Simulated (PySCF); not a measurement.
# PO (Phosphorus monoxide) at UPBE0/cc-pVTZ

What is the vertical doublet–quartet gap of PO (Phosphorus monoxide) at UPBE0/cc-pVTZ? 

Program for the calculation: PySCF 2.14.0.

2 further runs of the same task are left out: 2 set aside as unsound or not needed. Runs told in other sessions of the task aren't counted.

**1. The system as given**

PO has 2 atoms, charge 0, and is taken as a doublet. SMILES: `O=[P]`. Geometry: relaxed at GFN2-xTB.

Bond lengths: O1–P2 1.455 Å.

**2. A single-point energy at UPBE0/cc-pVTZ**

Contents of input.xyz:

```xyz
2

O      0.000000     0.000000     0.000000
P      0.000000     0.000000     1.455090
```

Contents of run.py:

```python
from pyscf import gto, dft

mol = gto.M(
    atom='input.xyz',
    charge=0,
    spin=1,
    basis='cc-pvtz',
    max_memory=1860,
    verbose=3,
)

myscf = dft.UKS(mol, xc='pbe0')
myscf.conv_tol = 1e-10
myscf.grids.level = 5
myscf.kernel()
if not myscf.converged:
    myscf = myscf.newton().run(myscf.mo_coeff, myscf.mo_occ)

energy = myscf.e_tot
print('E = %.10f Eh' % energy)
```

Run with:

```console
OMP_NUM_THREADS=1 python run.py
```

Output:

```text
converged SCF energy = -416.369492475321  <S^2> = 0.75558671  2S+1 = 2.0055789
E = -416.3694924753 Eh
```

Wall time 8.1 s (1 thread of Arm Neoverse V1, shared host); peak memory 0.31 GiB.

**3. The quartet at the same level**

Contents of job.py:

```python
from pyscf import gto, dft

molecule = gto.Mole()
molecule.atom = 'O 0.000000 0.000000 0.000000; P 0.000000 0.000000 1.455090'
molecule.max_memory = 1860
molecule.verbose = 3
molecule.charge = 0
molecule.basis = 'cc-pvtz'
molecule.spin = 3
molecule.build()

ks = dft.UKS(molecule, xc='pbe0')
ks.conv_tol = 1e-10
ks.grids.level = 5
ks.kernel()
if not ks.converged:
    ks = ks.newton().run(ks.mo_coeff, ks.mo_occ)

energy = ks.e_tot
print('Final energy', energy)
```

Run with:

```console
OMP_NUM_THREADS=1 python job.py
```

Output:

```text
WARN: HOMO -0.150517143686246 >= LUMO -0.413231040262831

WARN: HOMO -0.149506375673966 >= LUMO -0.203002765018155

WARN: HOMO -0.233719949040325 >= LUMO -0.288508430429212

WARN: HOMO -0.231997181035473 >= LUMO -0.268714254074498

WARN: HOMO -0.232251353841465 >= LUMO -0.267994152053067

WARN: HOMO -0.231649078652665 >= LUMO -0.266767737575544

WARN: HOMO -0.23194669880128 >= LUMO -0.266990083785769

WARN: HOMO -0.231931301435953 >= LUMO -0.266975200439671

WARN: HOMO -0.2319345243927 >= LUMO -0.266986156396937

WARN: HOMO -0.23193881538703 >= LUMO -0.266988654614529

WARN: HOMO -0.231939326018844 >= LUMO -0.266986765011056

WARN: HOMO -0.231940123225341 >= LUMO -0.266987143713536

WARN: HOMO -0.231940109189628 >= LUMO -0.266987028961601

converged SCF energy = -416.216067361025  <S^2> = 3.7600791  2S+1 = 4.0050364
Final energy -416.21606736102467
```

Run time: 7.8 s. Hardware: 1 thread of Arm Neoverse V1, shared host; peak memory 0.31 GiB.

**4. Results**

At UPBE0/cc-pVTZ:

```
                                        quantity          value
                           doublet: total energy  -416.36949 Eh
                          doublet: dipole moment         1.92 D
     doublet: HOMO energy (highest over α and β)       -5.67 eV
      doublet: LUMO energy (lowest over α and β)       -3.19 eV
                                   doublet: ⟨S²⟩          0.756
                           quartet: total energy  -416.21607 Eh
                          quartet: dipole moment         1.56 D
     quartet: HOMO energy (highest over α and β)       -6.31 eV
                                   quartet: ⟨S²⟩          3.760
vertical energy of the quartet above the doublet       4.175 eV
```

What this shows: At this shape the quartet lies 4.17 eV (403 kJ/mol) above the doublet.
